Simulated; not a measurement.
For GeTe (R3m, No. 160, 2 atoms in the cell), LDA (PAW) gives:

```
Quantity                   Result
-------------------  ------------
lattice parameter a       4.131 Å
c axis length            10.372 Å
cohesive energy      4.02 eV/atom
band gap                  0.48 eV
```

What does HSE06 (PAW) give for the same quantities?


- lattice constant a: 4.179 Å (increases by 1.2 %)
- lattice parameter c: 10.948 Å (increases by 5.6 %)
- cohesive energy: 3.02 eV/atom (falls by 1.00 eV/atom)
- band gap: 0.77 eV (goes up by 0.29 eV)

Changes are worked out from the printed values.

Unless a cell is named, each level is at its own relaxed cell (LDA 25.55, HSE06 27.59 Å³/atom).

Levels without +SOC leave out spin–orbit coupling, which shifts energies and cells of such heavy elements.

Spin–orbit coupling is included only where a level's name says +SOC; with heavier elements it mostly lowers gaps and can invert bands. Density-functional gaps are differences of (generalised) Kohn–Sham levels.

Caveats: the relaxation could not lower the start's symmetry, so the cell can be a saddle point above a distorted one (LDA, HSE06). The program's density-functional and Hartree–Fock values are scalar-relativistic unless marked +SOC, with PAW data made under PBE.

The program is a first-principles code.
